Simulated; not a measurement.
Compare A (`FC1CC1`) with its isomer B (`C=CCF`).

Gas-phase electronic energies from the program, PBE0-D4/def2-TZVP geometries. CBS: MP2 limit from def2 TZ/QZ plus the TZ coupled-cluster correction, frozen cores. This one scheme is used for every species. Functionals use def2-TZVPP. B3LYP here is the variant with VWN-RPA as its local correlation; programs differ in this. One conformer a species, not always the lowest.

Task: Which isomer does CCSD(T)/CBS put lower? Give the gap. (Estimate.)

Result: Computed: B, by 7.2 kcal/mol.

Task: Give E(B) − E(A) in kcal/mol with CCSD(T)/def2-TZVPP, CCSD(T)/def2-SVP, r2SCAN-D4, MP2/def2-TZVPP, LDA (SPW92), BLYP-D4, B3LYP. (Estimate.)

Result: Computed: CCSD(T)/def2-TZVPP -6.9, CCSD(T)/def2-SVP -5.8, r2SCAN-D4 -4.4, MP2/def2-TZVPP -4.5, LDA (SPW92) -0.2, BLYP-D4 -9.8, B3LYP -8.0. None reverses the order clearly.

Task: Does the order hold for the free energy at 298.15 K (harmonic terms from PBE0-D4)? (Best estimate.)

Result: Computed: Yes: G(B) − G(A) = -8.1 kcal/mol, for one conformer each.

Largest T1 diagnostic: 0.011.

Leaving LDA and LC-ωPBE aside and taking each functional with its dispersion term where it has one, the values, not all of them listed here, spread over 7.3 kcal/mol, from BLYP-D4 to PBE-QIDH. LDA lies +3.7 kcal/mol from PBE without D4. In def2-TZVPP, CCSD(T) changes the Hartree–Fock value by +2.7 kcal/mol (the triples alone add −0.2 kcal/mol) and MP2 changes it by +5.1 kcal/mol.

Wall-clock times of runs on species here (9 atoms): BLYP-D4/def2-TZVPP single point (2 runs), 1.8 to 2.1 s each; PBE0-D4/def2-TZVP vibrational analysis (2 runs), 61 to 89 s each. They ran on 2 threads of AMD EPYC 7R13 (where recorded). Some hosts were shared with other jobs. The program was a development build.
